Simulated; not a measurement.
Reaction (substitution at a C–N bond): `N/C(F)=C\O` + H–F → `OC=C(F)F` + NH₃

Computed with an electronic-structure code on PBE0-D4/def2-TZVP structures; ΔE is electronic, products minus reactants. CBS: MP2 limit from def2 TZ/QZ plus the TZ coupled-cluster correction, frozen cores. This one scheme is used for every species. DFT in def2-TZVPP. B3LYP here is the variant with VWN-RPA as its local correlation; programs differ in this. One conformer a species, not always the lowest.

| level | ΔE (kJ/mol) |
| --- | --- |
| B3LYP-D4 | 46.9 |
| ωB97M-V | 46.5 |
| revPBE | 41.5 |
| BLYP | 38.6 |
| B3LYP | 41.7 |
| MP2/def2-SVP | 56.9 |
| HF/def2-TZVPP | 35.4 |
| CCSD/def2-TZVPP | 49.6 |

Question: What does CCSD(T)/CBS give? (An estimate is asked.)

Answer: Computed: +55.4 kJ/mol. The listed levels differ from it by -8.5, -8.9, -13.9, -16.8, -13.7, 1.5, -20.0, -5.8 kJ/mol.

Largest T1 diagnostic among the species: 0.012.

Leaving LDA and LC-ωPBE aside and taking each functional with its dispersion term where it has one, the values, not all of them listed here, spread over 15.6 kJ/mol, from B97M-V to PBE-QIDH. LDA lies +9.3 kJ/mol from PBE without D4. In def2-TZVPP, CCSD(T) changes the Hartree–Fock value by +16.3 kJ/mol (the triples alone add +2.0 kJ/mol) and MP2 changes it by +24.2 kJ/mol. From BLYP to BHLYP (50 % exact exchange), in def2-TZVPP and without D4, ΔE moves by +4.3 kJ/mol.

CCSD(T)/CBS has its own doubt, a few kJ/mol and more with outer-core shells, so smaller differences from it don't rank the levels.

Wall-clock times of runs on species here (2 to 9 atoms): PBE0-D4/def2-TZVPP single point (4 runs), 0.15 to 3.2 s each; LC-wPBE/def2-TZVPP single point (3 runs), 0.75 to 2.9 s each; wB97M-V/def2-TZVPP single point (4 runs), 0.55 to 12 s each; PBE0-D4/def2-TZVP vibrational analysis (4 runs), 1.2 s to 2.5 min each. They ran on 2 threads of AMD EPYC 7R13 or Arm Neoverse V1 (where recorded). Some hosts were shared, and the program was a development build.
